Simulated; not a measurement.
Results of PBE (PAW) for fcc Pt.

A relaxed, unreconstructed slab of the (110) face has 12 atoms, two equal faces of 11.155 Å² each and an energy of -150273.6009 eV. A bulk cell of 2 atoms with the same orientation and in-plane k mesh has -25046.0374 eV. Energies are extrapolated to zero smearing.

Run with plane-wave cutoff 500 eV, 14×20×1 k mesh (along the axes of the cell as run), Fermi–Dirac smearing 0.1 eV, scalar-relativistic PAW data made under PBE.

Worked out: γ = (E_slab − N E_bulk per atom)/2A = [-150273.6009 − 12 × (-25046.0374/2)]/(2 × 11.155) = 0.1176 eV/Å². With 16.022 J/m² per eV/Å² this is 1.88 J/m², or 1.31 eV per surface cell and face.
